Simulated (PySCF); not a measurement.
Gas-phase reaction: 4 Al(CH3)2Cl + 2 Cl2 ⇌ 4 Al(CH3)Cl2 + C4H6 (cyclic) + 3 H2

Energies from PySCF, thermal terms from the rigid-rotor harmonic-oscillator model, ideal gas at 1 bar. † marks an energy on the PBE0/def2-TZVP geometry and frequencies; other levels use their own. MP2 freezes the core. 6-31G* has spherical d functions here. All species are closed-shell singlets. B3LYP is the form with VWN-RPA correlation. Methyl groups turn as free rotors in Al(CH3)2Cl, Al(CH3)Cl2. Al(CH3)2Cl, Al(CH3)Cl2: computed as isolated molecules; such fragments, hydroxides, amides, oligomers or adducts are transient or little studied in the gas. MP2 isn't extrapolated to the basis-set limit; its ΔH°(298 K) is -639.7 kJ in def2-SVP and -586.1 kJ in def2-TZVPP. The harmonic model lacks anharmonicity and excited electronic states, which grow with temperature; levels with a mode under 35 cm⁻¹ are left out.

ΔH° and ΔS° at 298 K: B3LYP/6-31G* -550 kJ, 162 J/K; BLYP/def2-TZVP† -508 kJ, 162 J/K; HF/6-31G* -613 kJ, 162 J/K; MP2/def2-SVP† -640 kJ, 162 J/K.

Q: With the heat capacities included, give log10 K (1 bar) at 1200, 1400, 1800, 2000, 2500 K from B3LYP/6-31G*, BLYP/def2-TZVP†, HF/6-31G*, MP2/def2-SVP†.

A: 
```
T (K)  B3LYP/6-31G*  BLYP/def2-TZVP†  HF/6-31G*  MP2/def2-SVP†
-----  ------------  ---------------  ---------  -------------
1200           33.2             31.3       36.0           37.1
1400           29.9             28.3       32.3           33.2
1800           25.5             24.2       27.3           28.0
2000           23.9             22.7       25.6           26.2
2500           21.1             20.1       22.5           22.9
```
